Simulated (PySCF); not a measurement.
One of the candidates below gave these computed data.

All candidates are C6H5Cl.

| technique | computed result |
| --- | --- |
| Dipole | 1.76 D [PBE0/pcSseg-1] |
| 1H NMR | chemical shifts (computed TMS as zero) by class: 7.62 (2 H), 7.60 (2 H), 7.47 (1 H) ppm [GIAO PBE0/pcSseg-1] |
| Rotational structure | rotational constants A, B, C: 5.758, 1.591, 1.246 GHz [GFN2-xTB] |
| NMR, other nuclei | isotropic shieldings of nuclei other than C and H, by class: 711 (1 Cl) ppm [GIAO PBE0/pcSseg-1] |
| 13C NMR | chemical shifts (computed TMS as zero) by class: 146.2 (1 C), 135.2 (2 C), 134.9 (2 C), 131.6 (1 C) ppm [GIAO PBE0/pcSseg-1] |

Electronic properties: PySCF, gas phase, density fitting. Levels stand in brackets. Geometry: GFN2-xTB; no solvent, vibrations or thermal averaging. Each NMR value is the plain mean over a class of atoms that symmetry, rotation or inversion makes alike.

Question: Which candidate is it?
A. `ClC1=C[C@@H]2C=C[C@H]12`
B. `C#CC#CCCCl`
C. `C=C1C=C/C1=C\Cl`
D. `Clc1ccccc1`

Answer: D. It is `Clc1ccccc1`. Numbering: `[Cl:1][c:2]1[cH:3][cH:4][cH:5][cH:6][cH:7]1`. Its formula, C6H5Cl, gives 4 degrees of unsaturation: 1 ring and 3 π bonds in the structure found (Kekulé form). 6 carbons fall into 4 classes; from least to most shielded: aromatic C–Cl carbon [C2] (146.2 ppm), aromatic CH carbon [C4/C6] (135.2 ppm, 2 C), aromatic CH carbon [C3/C7] (134.9 ppm, 2 C), aromatic CH carbon [C5] (131.6 ppm). Hydrogen classes from least to most shielded: 2 H on the ortho carbons, C3/C7 (7.62 ppm), 2 H on the meta carbons, C4/C6 (7.60 ppm), 1 H on the para carbon, C5 (7.47 ppm). The other shieldings belong to: 711 ppm, aryl chlorine [Cl1]. The optimised geometry has point group C2v and is an asymmetric top.

The others, at the same levels:
- `C#CC#CCCCl` fails: it has 6 carbon classes against 4; its computed 13C shifts are 77.2 (1 C), 75.5 (1 C), 73.6 (1 C), 72.9 (1 C), 48.2 (1 C), 26.3 (1 C) ppm, 1H shifts are 3.64 (2 H), 2.74 (2 H), 1.24 (1 H) ppm and rotational constant A is 19.928 GHz (against 5.758 GHz).
- `ClC1=C[C@@H]2C=C[C@H]12` fails: it has 6 carbon classes against 4; its computed 13C shifts are 158.1 (1 C), 153.6 (1 C), 153.2 (1 C), 145.5 (1 C), 59.7 (1 C), 47.6 (1 C) ppm, 1H shifts are 7.02 (1 H), 6.88 (1 H), 6.47 (1 H), 3.95 (1 H), 3.90 (1 H) ppm and smallest rotational constant is 1.402 GHz (against 1.246 GHz).
- `C=C1C=C/C1=C\Cl` fails: it has 6 carbon classes against 4; its computed 13C shifts are 154.7 (1 C), 153.6 (1 C), 152.4 (1 C), 149.7 (1 C), 113.0 (1 C), 101.3 (1 C) ppm, 1H shifts are 7.43 (1 H), 7.17 (1 H), 5.93 (1 H), 5.02 (1 H), 4.98 (1 H) ppm and smallest rotational constant is 1.033 GHz (against 1.246 GHz).

Each candidate is one conformer, not necessarily the lowest. The conformers computed, where there is a choice (atom-mapped SMILES and torsion angles):
- `[CH:1]#[C:2][C:3]#[C:4][CH2:5][CH2:6][Cl:7]`: C4–C5–C6–Cl7 180°

Run times: 7 timed runs behind this (inputs of 12 atoms) took 15 to 23 s of wall time each (median 17 s), on one thread of AMD EPYC 7R43 or Arm Neoverse V1 (where recorded). Some hosts were shared with other jobs.
